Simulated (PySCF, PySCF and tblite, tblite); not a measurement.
# C4H8O2: conformers and averaged spectra, part 2 of 3

PySCF and tblite. Atoms count from 0.

## 9. Couplings, conformer 1: B3LYP/pcJ-1

The job: settings as JSON, then the geometry in Å.

```
{"job": {"xc": "B3LYP", "basis": "pcJ-1", "kind": "j"}, "charge": 0, "multiplicity": 1}
C     -0.899414    -1.174805     0.112612
C     -0.121505     0.048893    -0.378903
C     -0.802785     1.357663    -0.018079
C      1.287164     0.010235     0.169293
O      1.749193     0.775945     0.974129
O      1.993810    -1.013981    -0.333533
H     -0.397825    -2.109910    -0.173525
H     -1.912316    -1.179763    -0.316908
H     -0.998871    -1.157028     1.209667
H     -0.022293    -0.034452    -1.475545
H     -0.240516     2.222144    -0.399504
H     -0.871824     1.469139     1.074343
H     -1.819205     1.391054    -0.437861
H      2.863420    -0.981832     0.094365
```

Standard output:

```text
coarse grid: 11480 points
cycle   1  E = -307.4778894716  dE =  7.283e-01  |g| = 1.016e+00  |ddm| = 2.874e+00
cycle   2  E = -307.0632621017  dE =  4.146e-01  |g| = 1.820e+00  |ddm| = 1.902e+00
cycle   3  E = -307.6433870954  dE = -5.801e-01  |g| = 3.548e-01  |ddm| = 1.409e+00
cycle   4  E = -307.6658830247  dE = -2.250e-02  |g| = 9.194e-02  |ddm| = 2.656e-01
cycle   5  E = -307.6670482360  dE = -1.165e-03  |g| = 3.057e-02  |ddm| = 5.801e-02
cycle   6  E = -307.6672485470  dE = -2.003e-04  |g| = 6.232e-03  |ddm| = 2.468e-02
cycle   7  E = -307.6672562491  dE = -7.702e-06  |g| = 1.614e-03  |ddm| = 5.151e-03
final grid: 110224 points
cycle   8  E = -307.7349456587  dE = -1.502e-04  |g| = 7.993e-03  |ddm| = 1.707e-02
cycle   9  E = -307.7349253907  dE =  2.027e-05  |g| = 1.267e-02  |ddm| = 1.392e-02
cycle  10  E = -307.7349573201  dE = -3.193e-05  |g| = 2.479e-03  |ddm| = 9.432e-03
cycle  11  E = -307.7349582905  dE = -9.704e-07  |g| = 8.660e-04  |ddm| = 1.970e-03
cycle  12  E = -307.7349584281  dE = -1.376e-07  |g| = 2.302e-04  |ddm| = 5.909e-04
cycle  13  E = -307.7349584370  dE = -8.905e-09  |g| = 2.150e-05  |ddm| = 1.254e-04
cycle  14  E = -307.7349584371  dE = -7.458e-11  |g| = 6.754e-06  |ddm| = 1.994e-05
converged SCF energy = -307.7349584371

Indirect spin-spin couplings (Hz)
  i      j    bonds     total        FC       PSO       DSO        SD
  0 C    1 C    1     33.599    33.703    -0.331     0.227         -
  0 C    2 C    2     -0.090     0.113    -0.205     0.001         -
  0 C    3 C    2     -1.746    -1.591    -0.230     0.075         -
  0 C    4 O    3     -0.292    -0.360     0.032     0.036         -
  0 C    5 O    3     -0.006    -0.079     0.081    -0.008         -
  0 C    6 H    1    137.014   135.370     0.963     0.681         -
  0 C    7 H    1    135.856   134.131     1.073     0.652         -
  0 C    8 H    1    133.312   131.574     1.049     0.689         -
  0 C    9 H    2     -5.811    -5.823     0.095    -0.083         -
  0 C   10 H    3     11.519    11.556     0.401    -0.439         -
  0 C   11 H    3      3.035     3.040    -0.011     0.006         -
  0 C   12 H    3      2.687     2.688    -0.010     0.009         -
  0 C   13 H    4     -0.346    -0.313     0.432    -0.465         -
  1 C    2 C    1     39.324    39.626    -0.528     0.226         -
  1 C    3 C    1     57.576    59.073    -1.857     0.360         -
  1 C    4 O    2     -1.497    -2.554     1.031     0.027         -
  1 C    5 O    2    -17.639   -18.060     0.433    -0.013         -
  1 C    6 H    2     -3.188    -3.235     0.099    -0.052         -
  1 C    7 H    2     -3.296    -3.351     0.105    -0.050         -
  1 C    8 H    2     -3.382    -3.433     0.086    -0.036         -
  1 C    9 H    1    131.871   130.066     0.661     1.144         -
  1 C   10 H    2     -3.513    -3.534     0.084    -0.063         -
  1 C   11 H    2     -5.070    -5.157     0.123    -0.036         -
  1 C   12 H    2     -2.199    -2.238     0.098    -0.060         -
  1 C   13 H    3      6.676     6.808     0.575    -0.706         -
  2 C    3 C    2     -0.475    -0.381    -0.156     0.062         -
  2 C    4 O    3     -1.281    -1.455     0.181    -0.007         -
  2 C    5 O    3     -1.531    -1.541    -0.034     0.045         -
  2 C    6 H    3     10.973    11.016     0.393    -0.436         -
  2 C    7 H    3      2.248     2.253    -0.010     0.005         -
  2 C    8 H    3      3.090     3.102    -0.019     0.008         -
  2 C    9 H    2     -2.639    -2.612     0.096    -0.122         -
  2 C   10 H    1    135.476   133.743     1.048     0.685         -
  2 C   11 H    1    135.693   133.997     0.983     0.713         -
  2 C   12 H    1    132.296   130.458     1.175     0.662         -
  2 C   13 H    4      1.287     1.335     0.409    -0.457         -
  3 C    4 O    1     31.216    17.130    14.198    -0.112         -
  3 C    5 O    1     34.549    27.773     6.926    -0.150         -
  3 C    6 H    3      2.122     2.156    -0.239     0.205         -
  3 C    7 H    3     11.248    11.200     0.346    -0.297         -
  3 C    8 H    3      2.540     2.462    -0.159     0.237         -
  3 C    9 H    2     -7.577    -7.559    -0.288     0.270         -
  3 C   10 H    3      1.877     1.991    -0.297     0.182         -
  3 C   11 H    3      2.237     2.457    -0.365     0.145         -
  3 C   12 H    3     12.402    12.426     0.286    -0.310         -
  3 C   13 H    2     -6.278    -4.678    -1.230    -0.370         -
  4 O    7 H    4     -0.395    -0.384    -0.229     0.218         -
  4 O    9 H    3     -1.292    -1.459    -0.107     0.274         -
  4 O   12 H    4     -0.508    -0.553    -0.163     0.207         -
  4 O   13 H    3      1.617    -0.851     2.475    -0.007         -
  5 O    7 H    4      0.217     0.167    -0.108     0.158         -
  5 O    9 H    3     -0.201    -0.264     0.147    -0.084         -
  5 O   11 H    4      0.228     0.197    -0.152     0.183         -
  5 O   12 H    4     -1.567    -1.570    -0.186     0.189         -
  5 O   13 H    1    -74.598   -64.077   -10.154    -0.367         -
  6 H    7 H    2    -14.008   -14.104     2.511    -2.415         -
  6 H    8 H    2    -13.579   -13.683     2.393    -2.288         -
  6 H    9 H    3      3.832     3.883     0.045    -0.095         -
  6 H   10 H    4      3.397     3.451     1.710    -1.764         -
  6 H   11 H    4     -0.382    -0.302     1.427    -1.507         -
  6 H   13 H    5     -0.164    -0.051     1.415    -1.528         -
  7 H    8 H    2    -13.965   -14.061     2.437    -2.341         -
  7 H    9 H    3      5.551     5.621     0.187    -0.257         -
  7 H   11 H    4     -0.406    -0.300     0.458    -0.564         -
  7 H   12 H    4     -0.180    -0.204    -1.194     1.219         -
  7 H   13 H    5     -0.227    -0.107     1.889    -2.009         -
  8 H    9 H    3     15.632    15.706     2.588    -2.662         -
  8 H   10 H    4     -0.406    -0.328     1.461    -1.539         -
  8 H   11 H    4     -0.259    -0.291    -1.216     1.248         -
  8 H   12 H    4     -0.368    -0.266     0.419    -0.521         -
  9 H   10 H    3      3.915     3.985     0.150    -0.220         -
  9 H   11 H    3     15.392    15.461     2.605    -2.674         -
  9 H   12 H    3      3.505     3.581     0.256    -0.332         -
  9 H   13 H    4     -0.154     0.009     2.416    -2.579         -
 10 H   11 H    2    -15.015   -15.135     2.295    -2.175         -
 10 H   12 H    2    -13.446   -13.545     2.546    -2.448         -
 11 H   12 H    2    -13.344   -13.450     2.487    -2.381         -
 11 H   13 H    5     -0.245    -0.100     1.337    -1.482         -
 12 H   13 H    5      0.753     0.867     1.670    -1.783         -
```

It took 47 s on 1 thread of Arm Neoverse N1, shared host; peak memory 1 GiB.

Key values: HOMO -7.73 eV, LUMO -0.01 eV; dipole 1.64 D.

## 10. Couplings, conformer 2: B3LYP/pcJ-1

The job: settings as JSON, then the geometry in Å.

```
{"job": {"xc": "B3LYP", "basis": "pcJ-1", "kind": "j"}, "charge": 0, "multiplicity": 1}
C     -1.001141    -1.015973     0.366151
C     -0.169323    -0.072899    -0.501042
C     -0.559799     1.388108    -0.286880
C      1.306371    -0.275596    -0.244962
O      2.111285    -0.658860    -1.052394
O      1.648867     0.022778     1.019217
H     -2.070194    -0.903221     0.131001
H     -0.858830    -0.792021     1.433888
H     -0.726960    -2.068061     0.196733
H     -0.305126    -0.336599    -1.560736
H     -1.622182     1.536968    -0.532150
H      0.032016     2.062305    -0.924128
H     -0.404377     1.683332     0.761563
H      2.602619    -0.138540     1.087598
```

Standard output:

```text
coarse grid: 11480 points
cycle   1  E = -307.4789506026  dE =  7.229e-01  |g| = 1.012e+00  |ddm| = 2.861e+00
cycle   2  E = -307.0821740245  dE =  3.968e-01  |g| = 1.797e+00  |ddm| = 1.737e+00
cycle   3  E = -307.6436126700  dE = -5.614e-01  |g| = 3.448e-01  |ddm| = 1.262e+00
cycle   4  E = -307.6649252278  dE = -2.131e-02  |g| = 9.319e-02  |ddm| = 2.576e-01
cycle   5  E = -307.6661642307  dE = -1.239e-03  |g| = 2.985e-02  |ddm| = 5.936e-02
cycle   6  E = -307.6663544294  dE = -1.902e-04  |g| = 5.934e-03  |ddm| = 2.388e-02
cycle   7  E = -307.6663610858  dE = -6.656e-06  |g| = 1.625e-03  |ddm| = 4.418e-03
final grid: 110224 points
cycle   8  E = -307.7339584869  dE = -1.529e-04  |g| = 8.151e-03  |ddm| = 2.233e-02
cycle   9  E = -307.7339387603  dE =  1.973e-05  |g| = 1.258e-02  |ddm| = 1.359e-02
cycle  10  E = -307.7339706879  dE = -3.193e-05  |g| = 2.600e-03  |ddm| = 9.157e-03
cycle  11  E = -307.7339717575  dE = -1.070e-06  |g| = 8.737e-04  |ddm| = 1.935e-03
cycle  12  E = -307.7339718936  dE = -1.361e-07  |g| = 2.181e-04  |ddm| = 5.549e-04
cycle  13  E = -307.7339719017  dE = -8.086e-09  |g| = 2.578e-05  |ddm| = 1.209e-04
cycle  14  E = -307.7339719018  dE = -1.152e-10  |g| = 6.228e-06  |ddm| = 2.410e-05
converged SCF energy = -307.7339719018

Indirect spin-spin couplings (Hz)
  i      j    bonds     total        FC       PSO       DSO        SD
  0 C    1 C    1     34.122    34.273    -0.378     0.226         -
  0 C    2 C    2     -0.526    -0.346    -0.183     0.003         -
  0 C    3 C    2     -1.686    -1.573    -0.184     0.071         -
  0 C    4 O    3     -0.602    -0.557    -0.083     0.038         -
  0 C    5 O    3     -0.040    -0.128     0.099    -0.010         -
  0 C    6 H    1    134.700   132.947     1.098     0.656         -
  0 C    7 H    1    135.798   134.125     0.966     0.706         -
  0 C    8 H    1    133.938   132.191     1.081     0.667         -
  0 C    9 H    2     -3.312    -3.322     0.124    -0.115         -
  0 C   10 H    3      3.164     3.167    -0.012     0.009         -
  0 C   11 H    3     11.952    11.993     0.399    -0.440         -
  0 C   12 H    3      3.214     3.223    -0.027     0.018         -
  1 C    2 C    1     34.181    34.335    -0.380     0.226         -
  1 C    3 C    1     58.737    60.119    -1.741     0.359         -
  1 C    4 O    2     -2.341    -3.457     1.088     0.027         -
  1 C    5 O    2    -17.000   -17.353     0.366    -0.013         -
  1 C    6 H    2     -3.279    -3.342     0.113    -0.051         -
  1 C    7 H    2     -4.527    -4.606     0.113    -0.034         -
  1 C    8 H    2     -2.271    -2.270     0.063    -0.063         -
  1 C    9 H    1    138.463   136.881     0.452     1.131         -
  1 C   10 H    2     -3.252    -3.315     0.114    -0.051         -
  1 C   11 H    2     -2.270    -2.269     0.062    -0.063         -
  1 C   12 H    2     -4.582    -4.662     0.113    -0.033         -
  1 C   13 H    3      6.199     6.299     0.610    -0.710         -
  2 C    3 C    2     -1.673    -1.564    -0.180     0.071         -
  2 C    4 O    3     -0.612    -0.566    -0.085     0.039         -
  2 C    5 O    3     -0.143    -0.235     0.103    -0.011         -
  2 C    6 H    3      3.173     3.175    -0.013     0.010         -
  2 C    7 H    3      3.199     3.209    -0.027     0.017         -
  2 C    8 H    3     11.946    11.988     0.398    -0.440         -
  2 C    9 H    2     -3.227    -3.236     0.124    -0.116         -
  2 C   10 H    1    134.625   132.870     1.100     0.656         -
  2 C   11 H    1    133.911   132.161     1.083     0.667         -
  2 C   12 H    1    135.853   134.182     0.964     0.708         -
  3 C    4 O    1     31.175    17.050    14.234    -0.109         -
  3 C    5 O    1     35.155    28.340     6.967    -0.152         -
  3 C    6 H    3     11.566    11.521     0.341    -0.296         -
  3 C    7 H    3      2.573     2.625    -0.212     0.161         -
  3 C    8 H    3      2.138     2.042    -0.163     0.259         -
  3 C    9 H    2     -6.047    -5.705    -0.611     0.268         -
  3 C   10 H    3     11.567    11.524     0.340    -0.297         -
  3 C   11 H    3      2.147     2.050    -0.161     0.258         -
  3 C   12 H    3      2.556     2.614    -0.215     0.157         -
  3 C   13 H    2     -6.277    -4.666    -1.250    -0.360         -
  4 O    6 H    4     -0.247    -0.244    -0.210     0.207         -
  4 O    9 H    3     -0.825    -1.260     0.463    -0.029         -
  4 O   10 H    4     -0.254    -0.251    -0.210     0.208         -
  4 O   13 H    3      1.638    -0.851     2.494    -0.005         -
  5 O    9 H    3     -4.405    -4.489    -0.199     0.282         -
  5 O   13 H    1    -75.011   -64.498   -10.136    -0.378         -
  6 H    7 H    2    -13.762   -13.869     2.445    -2.339         -
  6 H    8 H    2    -14.287   -14.377     2.503    -2.414         -
  6 H    9 H    3      4.082     4.153     0.238    -0.308         -
  6 H   10 H    4     -0.182    -0.210    -1.203     1.231         -
  6 H   11 H    4     -0.178    -0.102     1.415    -1.490         -
  6 H   12 H    4     -0.418    -0.322     0.421    -0.517         -
  6 H   13 H    5     -0.277    -0.157     1.932    -2.052         -
  7 H    8 H    2    -13.658   -13.767     2.389    -2.280         -
  7 H    9 H    3     15.607    15.669     2.601    -2.663         -
  7 H   10 H    4     -0.417    -0.320     0.424    -0.520         -
  7 H   11 H    4     -0.410    -0.328     1.457    -1.539         -
  7 H   12 H    4     -0.258    -0.302    -1.297     1.340         -
  7 H   13 H    5     -0.164    -0.054     1.536    -1.645         -
  8 H    9 H    3      3.747     3.814     0.131    -0.198         -
  8 H   10 H    4     -0.180    -0.105     1.414    -1.489         -
  8 H   11 H    4      3.303     3.354     1.726    -1.777         -
  8 H   12 H    4     -0.408    -0.326     1.457    -1.539         -
  9 H   10 H    3      4.039     4.109     0.239    -0.310         -
  9 H   11 H    3      3.736     3.804     0.136    -0.204         -
  9 H   12 H    3     15.611    15.673     2.601    -2.662         -
  9 H   13 H    4      2.008     2.210     2.328    -2.530         -
 10 H   11 H    2    -14.258   -14.347     2.503    -2.413         -
 10 H   12 H    2    -13.746   -13.854     2.445    -2.337         -
 10 H   13 H    5     -0.292    -0.171     1.941    -2.061         -
 11 H   12 H    2    -13.692   -13.803     2.384    -2.274         -
 12 H   13 H    5     -0.159    -0.049     1.568    -1.677         -
```

It took 47 s on 1 thread of Arm Neoverse N1, shared host; peak memory 1 GiB.

In short: HOMO -7.64 eV, LUMO 0.07 eV; dipole 1.77 D.

## 11. Excited states, conformer 1: PBE0/def2-SVPD in chloroform

The job: settings as JSON, then the geometry in Å.

```
{"job": {"xc": "PBE0", "basis": "def2-SVPD", "nstates": 8, "ntriplets": 0, "solvent": "chloroform", "kind": "uv"}, "charge": 0, "multiplicity": 1}
C     -0.899414    -1.174805     0.112612
C     -0.121505     0.048893    -0.378903
C     -0.802785     1.357663    -0.018079
C      1.287164     0.010235     0.169293
O      1.749193     0.775945     0.974129
O      1.993810    -1.013981    -0.333533
H     -0.397825    -2.109910    -0.173525
H     -1.912316    -1.179763    -0.316908
H     -0.998871    -1.157028     1.209667
H     -0.022293    -0.034452    -1.475545
H     -0.240516     2.222144    -0.399504
H     -0.871824     1.469139     1.074343
H     -1.819205     1.391054    -0.437861
H      2.863420    -0.981832     0.094365
```

Standard output:

```text
coarse grid: 11480 points
cycle   1  E = -306.9685235859  dE =  7.124e-01  |g| = 8.660e-01  |ddm| = 4.868e+00
cycle   2  E = -306.7229761496  dE =  2.455e-01  |g| = 1.442e+00  |ddm| = 2.480e+00
cycle   3  E = -307.1064324270  dE = -3.835e-01  |g| = 2.155e-01  |ddm| = 1.755e+00
cycle   4  E = -307.1152054638  dE = -8.773e-03  |g| = 5.909e-02  |ddm| = 2.618e-01
cycle   5  E = -307.1157670179  dE = -5.616e-04  |g| = 1.851e-02  |ddm| = 7.025e-02
cycle   6  E = -307.1158443606  dE = -7.734e-05  |g| = 3.482e-03  |ddm| = 2.793e-02
cycle   7  E = -307.1158469669  dE = -2.606e-06  |g| = 8.339e-04  |ddm| = 6.096e-03
final grid: 110224 points
cycle   8  E = -307.1709497939  dE = -2.400e-05  |g| = 1.127e-02  |ddm| = 1.094e-01
cycle   9  E = -307.1709136092  dE =  3.618e-05  |g| = 1.774e-02  |ddm| = 3.306e-02
cycle  10  E = -307.1709757934  dE = -6.218e-05  |g| = 2.031e-03  |ddm| = 1.972e-02
cycle  11  E = -307.1709766141  dE = -8.207e-07  |g| = 2.936e-04  |ddm| = 2.144e-03
cycle  12  E = -307.1709766272  dE = -1.303e-08  |g| = 1.287e-04  |ddm| = 4.239e-04
cycle  13  E = -307.1709766306  dE = -3.427e-09  |g| = 1.794e-05  |ddm| = 1.861e-04
cycle  14  E = -307.1709766307  dE = -7.367e-11  |g| = 4.066e-06  |ddm| = 5.080e-05
converged SCF energy = -307.1709766307

Static polarisability (au): isotropic 69.029, principal 59.564 73.436 74.087

Singlet excitations
state   eV       nm        f      main configurations
  1   5.9412    208.7   0.00138   H->L 0.96
  2   7.5446    164.3   0.05471   H->L+1 0.94
  3   8.2050    151.1   0.01704   H-1->L 0.52, H-2->L 0.27, H->L+2 0.10
  4   8.3068    149.3   0.09801   H->L+2 0.47, H-2->L 0.43
  5   8.4902    146.0   0.01694   H-3->L 0.81, H-2->L 0.12
  6   8.6202    143.8   0.04274   H-4->L 0.63, H-1->L 0.13, H->L+2 0.09
  7   8.6952    142.6   0.00147   H-1->L+1 0.82
  8   8.7817    141.2   0.12432   H->L+2 0.24, H-1->L 0.22, H-4->L 0.21
```

It took 36 s on 1 thread of Arm Neoverse N1, shared host; peak memory 0.88 GiB.

In short: HOMO -8.18 eV, LUMO 0.04 eV; dipole 2.18 D; S1 5.94 eV.

## 12. Excited states, conformer 2: PBE0/def2-SVPD in chloroform

The job: settings as JSON, then the geometry in Å.

```
{"job": {"xc": "PBE0", "basis": "def2-SVPD", "nstates": 8, "ntriplets": 0, "solvent": "chloroform", "kind": "uv"}, "charge": 0, "multiplicity": 1}
C     -1.001141    -1.015973     0.366151
C     -0.169323    -0.072899    -0.501042
C     -0.559799     1.388108    -0.286880
C      1.306371    -0.275596    -0.244962
O      2.111285    -0.658860    -1.052394
O      1.648867     0.022778     1.019217
H     -2.070194    -0.903221     0.131001
H     -0.858830    -0.792021     1.433888
H     -0.726960    -2.068061     0.196733
H     -0.305126    -0.336599    -1.560736
H     -1.622182     1.536968    -0.532150
H      0.032016     2.062305    -0.924128
H     -0.404377     1.683332     0.761563
H      2.602619    -0.138540     1.087598
```

Standard output:

```text
coarse grid: 11480 points
cycle   1  E = -306.9690354018  dE =  7.070e-01  |g| = 8.640e-01  |ddm| = 5.016e+00
cycle   2  E = -306.7280095733  dE =  2.410e-01  |g| = 1.435e+00  |ddm| = 2.426e+00
cycle   3  E = -307.1059491150  dE = -3.779e-01  |g| = 2.123e-01  |ddm| = 1.671e+00
cycle   4  E = -307.1144902545  dE = -8.541e-03  |g| = 6.004e-02  |ddm| = 2.756e-01
cycle   5  E = -307.1150851058  dE = -5.949e-04  |g| = 1.792e-02  |ddm| = 7.625e-02
cycle   6  E = -307.1151571592  dE = -7.205e-05  |g| = 3.469e-03  |ddm| = 2.922e-02
cycle   7  E = -307.1151597060  dE = -2.547e-06  |g| = 8.293e-04  |ddm| = 5.819e-03
final grid: 110224 points
cycle   8  E = -307.1702072814  dE = -3.191e-05  |g| = 1.142e-02  |ddm| = 1.491e-01
cycle   9  E = -307.1701712468  dE =  3.603e-05  |g| = 1.779e-02  |ddm| = 3.456e-02
cycle  10  E = -307.1702338405  dE = -6.259e-05  |g| = 2.159e-03  |ddm| = 2.058e-02
cycle  11  E = -307.1702347535  dE = -9.129e-07  |g| = 3.241e-04  |ddm| = 2.295e-03
cycle  12  E = -307.1702347684  dE = -1.496e-08  |g| = 1.547e-04  |ddm| = 5.089e-04
cycle  13  E = -307.1702347734  dE = -4.999e-09  |g| = 2.137e-05  |ddm| = 2.592e-04
cycle  14  E = -307.1702347735  dE = -1.037e-10  |g| = 3.971e-06  |ddm| = 5.873e-05
converged SCF energy = -307.1702347735

Static polarisability (au): isotropic 69.246, principal 63.605 68.389 75.744

Singlet excitations
state   eV       nm        f      main configurations
  1   5.9055    209.9   0.00307   H->L 0.98
  2   7.4734    165.9   0.03948   H->L+1 0.93
  3   8.2105    151.0   0.00235   H-2->L 0.99
  4   8.3592    148.3   0.15772   H->L+2 0.54, H-1->L 0.32
  5   8.5440    145.1   0.01635   H-3->L 0.91
  6   8.6127    144.0   0.12406   H-1->L 0.37, H->L+2 0.37, H->L+4 0.11
  7   8.6639    143.1   0.00050   H-1->L+1 0.91
  8   8.7865    141.1   0.00326   H->L+3 0.93
```

Wall time 36 s (1 thread of Arm Neoverse N1, shared host); peak memory 0.88 GiB.

This run: HOMO -8.12 eV, LUMO 0.08 eV; dipole 2.30 D; S1 5.91 eV.

(Continued in part 3 of 3.)
